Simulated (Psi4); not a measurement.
# SiH2F2 (SMILES F[SiH2]F) at M06-2X/aug-cc-pVDZ

What is the vertical ionisation energy of SiH2F2 at M06-2X/aug-cc-pVDZ? 

The calculation is run with Psi4 1.11.

### Step 1. The molecule

The species is SiH2F2 (5 atoms), meant as a singlet with charge 0. As SMILES, `F[SiH2]F`. Geometry: relaxed at PBE0-D4/def2-TZVP.

Bond lengths: F1–Si2 1.586 Å, Si2–F3 1.586 Å, Si2–H4 1.474 Å, Si2–H5 1.474 Å. Angles: F1–Si2–F3 108.0°, F1–Si2–H4 108.5°, F1–Si2–H5 108.5°, F3–Si2–H4 108.5°, F3–Si2–H5 108.5°, H4–Si2–H5 114.6°.

### Step 2. Energy and gradient at M06-2X/aug-cc-pVDZ

job.py reads:

```python
import psi4

psi4.set_memory('1600 MB')
psi4.set_num_threads(1)
psi4.core.set_output_file('output.dat', False)

m = psi4.geometry("""
F     -1.079010     0.538200     0.980720
Si    -0.005220    -0.000540    -0.054090
F      1.247630    -0.520590     0.766910
H     -0.590470    -1.138740    -0.786300
H      0.427070     1.121680    -0.907250
symmetry c1
""")

psi4.set_options({
    'basis': 'aug-cc-pVDZ',
    'reference': 'rks',
    'puream': True,
    'e_convergence': 1e-09,
    'd_convergence': 1e-08,
    'scf_type': 'pk',
    'dft_radial_points': 99,
    'dft_spherical_points': 590,
})

energy_value, wavefunction = psi4.gradient('m06-2x', return_wfn=True)
psi4.oeprop(wavefunction, 'MULLIKEN_CHARGES', 'WIBERG_LOWDIN_INDICES', 'MAYER_INDICES', title='M06-2X')
print('gradient / Eh bohr^-1')
print(energy_value.np.round(6))
print(f'energy = {wavefunction.energy():.10f} Eh')
```

Run with:

```sh
$ python job.py
```

output.dat:

```text
[...]
  Running in c1 symmetry.
[...]
  Nuclear repulsion =  118.741930693433218
[...]
  Multiplicity = 1
[...]
  Nalpha       = 17
  Nbeta        = 17
[...]
    Number of basis functions: 91
[...]
   @RKS iter   1:  -490.36031154384398   -5.10597e-01   4.73091e-03 DIIS/ADIIS
[...]
   @RKS iter  10:  -490.42149268765576   -4.54747e-13   6.85407e-09 DIIS
[...]
    Orbital Energies [Eh]
    ---------------------
    Doubly Occupied:
       1A    -67.125376     2A    -25.274478     3A    -25.274475
       4A     -5.645206     5A     -3.956044     6A     -3.954152
       7A     -3.951882     8A     -1.363263     9A     -1.344397
      10A     -0.682784    11A     -0.599177    12A     -0.578439
      13A     -0.574968    14A     -0.538936    15A     -0.524872
      16A     -0.494592    17A     -0.413439
[...]
  @RKS Final Energy:  -490.42149268765576
   => Energetics <=
    Nuclear Repulsion Energy =            118.7419306934332184
    One-Electron Energy =                -917.0733401864599728
    Two-Electron Energy =                 328.2174833573074579
    DFT Exchange-Correlation Energy =     -20.3075665519364605
    Empirical Dispersion Energy =           0.0000000000000000
    VV10 Nonlocal Energy =                  0.0000000000000000
    Total Energy =                       -490.4214926876557570
[...]
 Multipole Moments:
 ------------------------------------------------------------------------------------
     Multipole            Electronic (a.u.)      Nuclear  (a.u.)        Total (a.u.)
 ------------------------------------------------------------------------------------
 L = 1.  Multiply by 2.5417464519 to convert [e a0] to [Debye]
 Dipole X            :          0.2518775           -0.3127915           -0.0609140
 Dipole Y            :          0.0263156           -0.0326621           -0.0063465
 Dipole Z            :          2.6106640           -3.2418887           -0.6312247
 Magnitude           :                                                    0.6341888
[...]
  -Total Gradient:
     Atom            X                  Y                   Z
    ------   -----------------  -----------------  -----------------
       1        0.019463495658    -0.009847432953    -0.020290036552
       2        0.003487072511     0.000368606813     0.036186534946
       3       -0.022996918134     0.009475353252    -0.016383861066
       4        0.000370992082     0.000776362871     0.000192329397
       5       -0.000326443629    -0.000773086191     0.000275945785
[...]
  Mulliken Charges: (a.u.)
   Center  Symbol    Alpha    Beta     Spin     Total
       1     F     4.80865  4.80865  0.00000 -0.61730
       2    SI     6.56031  6.56031  0.00000  0.87938
       3     F     4.80865  4.80865  0.00000 -0.61730
       4     H     0.41120  0.41120  0.00000  0.17761
       5     H     0.41119  0.41119  0.00000  0.17761
   Total alpha = 17.00000, Total beta = 17.00000, Total charge =  0.00000
  Mayer Bond Indices:
[...]
```

The script printed:

```text
gradient / Eh bohr^-1
[[ 0.019463 -0.009847 -0.02029 ]
 [ 0.003487  0.000369  0.036187]
 [-0.022997  0.009475 -0.016384]
 [ 0.000371  0.000776  0.000192]
 [-0.000326 -0.000773  0.000276]]
energy = -490.4214926877 Eh
```

It took 23 s on 1 thread of AMD EPYC 9R45 (Zen 5), shared host; peak memory 1 GiB.

### Step 3. The doublet cation at the same level

f2h2si.json reads:

```json
{
 "schema_name": "qcschema_input",
 "schema_version": 1,
 "molecule": {
  "schema_name": "qcschema_molecule",
  "schema_version": 2,
  "symbols": ["F", "Si", "F", "H", "H"],
  "geometry": [-2.03903339, 1.0170506, 1.8532922, -0.00986437, -0.00102045, -0.10221529, 2.357679, -0.98377252, 1.44924986, -1.11582658, -2.15190673, -1.48589165, 0.80704534, 2.119668, -1.71445403],
  "molecular_charge": 1,
  "molecular_multiplicity": 2,
  "fix_symmetry": "c1"
 },
 "driver": "gradient",
 "model": {
  "method": "m06-2x",
  "basis": "aug-cc-pVDZ"
 },
 "keywords": {
  "reference": "uks",
  "puream": true,
  "e_convergence": 1e-09,
  "d_convergence": 1e-08,
  "scf_type": "pk",
  "dft_radial_points": 99,
  "dft_spherical_points": 590,
  "maxiter": 100
 }
}
```

Run with:

```sh
$ psi4 --qcschema f2h2si.json -n 1 --memory 1600MB
```

stdout:

```text
[...]
  Running in c1 symmetry.
[...]
  Nuclear repulsion =  118.741930786793503
[...]
  Multiplicity = 2
[...]
  Nalpha       = 17
  Nbeta        = 16
[...]
    Number of basis functions: 91
[...]
   @UKS iter   1:  -489.87858560244138   -2.88710e-02   4.50309e-03 DIIS/ADIIS
[...]
   @UKS iter  12:  -489.94805744705127   -9.60654e-12   7.87559e-09 DIIS
[...]
   @S^2 Observed:                7.626611222E-01
[...]
    Orbital Energies [Eh]
    ---------------------
    Alpha Occupied:
       1A    -67.441715     2A    -25.550164     3A    -25.550162
       4A     -5.959288     5A     -4.270446     6A     -4.268279
       7A     -4.267347     8A     -1.630420     9A     -1.611112
      10A     -0.974721    11A     -0.861328    12A     -0.859140
      13A     -0.855809    14A     -0.808004    15A     -0.793020
      16A     -0.784188    17A     -0.754853
    Alpha Virtual:
      18A     -0.213503    19A     -0.207616    20A     -0.169353
      21A     -0.137727    22A     -0.125561    23A     -0.118366
      24A     -0.086151    25A     -0.076750    26A     -0.053530
[...]
  @UKS Final Energy:  -489.94805744705127
   => Energetics <=
    Nuclear Repulsion Energy =            118.7419307867935032
    One-Electron Energy =                -907.3572417619154749
    Two-Electron Energy =                 318.7892186282915077
    DFT Exchange-Correlation Energy =     -20.1219651002208408
    Empirical Dispersion Energy =           0.0000000000000000
    VV10 Nonlocal Energy =                  0.0000000000000000
    Total Energy =                       -489.9480574470512693
[...]
 Multipole Moments:
 ------------------------------------------------------------------------------------
     Multipole            Electronic (a.u.)      Nuclear  (a.u.)        Total (a.u.)
 ------------------------------------------------------------------------------------
 L = 1.  Multiply by 2.5417464519 to convert [e a0] to [Debye]
 Dipole X            :          0.1194356           -0.3127915           -0.1933559
 Dipole Y            :          0.0124704           -0.0326621           -0.0201917
 Dipole Z            :          1.2379842           -3.2418887           -2.0039045
 Magnitude           :                                                    2.0133125
[...]
  -Total Gradient:
     Atom            X                  Y                   Z
    ------   -----------------  -----------------  -----------------
       1        0.004092708809    -0.001437700144     0.007558620259
       2       -0.006689692648    -0.000696022691    -0.069286230563
       3       -0.002569513922     0.001594308907     0.008174920909
       4        0.012204737315     0.021652017002     0.025589829907
       5       -0.007046313799    -0.021113461751     0.027878747610
[...]
```

The result, in JSON:

```text
{
 "driver": "gradient",
 "model": {
  "method": "m06-2x",
  "basis": "aug-cc-pVDZ"
 },
 "success": true,
 "return_result": [0.004092708808582597, -0.0014377001439101443, 0.0075586202588175735, -0.0066896926475228935, -0.0006960226911372894, -0.0692862305632195, -0.002569513921835201, 0.001594308907358833, 0.0081749209086045, 0.012204737315053178, 0.02165201700167496, 0.02558982990728291, -0.007046313798789533, -0.02111346175079558, 0.02787874760972272],
 "properties": {
  "calcinfo_nbasis": 91,
  "calcinfo_nmo": 91,
  "calcinfo_nalpha": 17,
  "calcinfo_nbeta": 16,
  "calcinfo_natom": 5,
  "nuclear_repulsion_energy": 118.7419307867935,
  "return_energy": -489.94805744705127,
  "return_gradient": [0.004092708808582597, -0.0014377001439101443, 0.0075586202588175735, -0.0066896926475228935, -0.0006960226911372894, -0.0692862305632195, -0.002569513921835201, 0.001594308907358833, 0.0081749209086045, 0.012204737315053178, 0.02165201700167496, 0.02558982990728291, -0.007046313798789533, -0.02111346175079558, 0.02787874760972272],
  "scf_one_electron_energy": -907.3572417619155,
  "scf_two_electron_energy": 318.7892186282915,
  "scf_xc_energy": -20.12196510022084,
  "scf_dipole_moment": [-0.19335592367238613, -0.020191708218490728, -2.003904480803575],
  "scf_total_energy": -489.94805744705127,
  "scf_total_gradient": [0.004092708808582597, -0.0014377001439101443, 0.0075586202588175735, -0.0066896926475228935, -0.0006960226911372894, -0.0692862305632195, -0.002569513921835201, 0.001594308907358833, 0.0081749209086045, 0.012204737315053178, 0.02165201700167496, 0.02558982990728291, -0.007046313798789533, -0.02111346175079558, 0.02787874760972272],
  "scf_iterations": 12
 }
}
```

Wall time 36 s (1 thread of AMD EPYC 9R45 (Zen 5), shared host); peak memory 1 GiB.

### Step 4. Summary of results

At M06-2X/aug-cc-pVDZ:

| quantity | value |
| --- | --- |
| singlet SiH2F2: total energy | -490.42149 Eh |
| singlet SiH2F2: dipole moment | 1.61 D |
| singlet SiH2F2: HOMO energy | -11.25 eV |
| singlet SiH2F2: LUMO energy | 0.14 eV |
| singlet SiH2F2: HOMO–LUMO gap | 11.39 eV |
| singlet SiH2F2: largest force on an atom | 1.870 eV/Å |
| doublet cation: total energy | -489.94806 Eh |
| doublet cation: HOMO energy (highest over α and β) | -20.51 eV |
| doublet cation: LUMO energy (lowest over α and β) | -14.56 eV |
| doublet cation: ⟨S²⟩ | 0.763 |
| doublet cation: largest force on an atom | 3.580 eV/Å |
| vertical ionisation energy (to the doublet cation) | 12.883 eV |

**Reading.** The vertical ionisation energy comes to 12.88 eV (1243 kJ/mol). The largest force (singlet SiH2F2) is 1.87 eV/Å: the shape isn't a stationary point for this species at this level. The negative HOMO energy of the first species, 11.25 eV, lies 1.63 eV below that difference.
